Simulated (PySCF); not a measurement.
Caution: the restricted solution is unstable towards spin-unrestricted or complex orbitals, so a lower solution exists.

Z-matrix (Å, degrees):
```
N
H 1 1.0548
H 1 1.0548 2 107.06
```
Charge +1, spin multiplicity 1.

### Question
What is the computed LUMO, HOMO–LUMO gap, total energy and HOMO (PBE0-D3(BJ)/def2-TZVP run with PySCF 2.14.0)?

### Answer

| Item | Result |
|---|---|
| LUMO | -16.21 eV |
| HOMO–LUMO gap | 4.34 eV |
| total energy | -55.3655 Ha |
| HOMO | -20.54 eV |
